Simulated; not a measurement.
System: antifluorite Mg2Sn. Method: r²SCAN (PAW).

Numerical settings: plane-wave cutoff 600 eV, 20×20×20 k mesh, finite displacements, scalar-relativistic PAW data made under PBE.

Computed at the level's own relaxed cell.

**Question.** What does this level give for the high-frequency dielectric constant and static dielectric constant?

**Answer.** 
- high-frequency dielectric constant = 15.2
- static dielectric constant = 22.1

Spin–orbit coupling is not included.
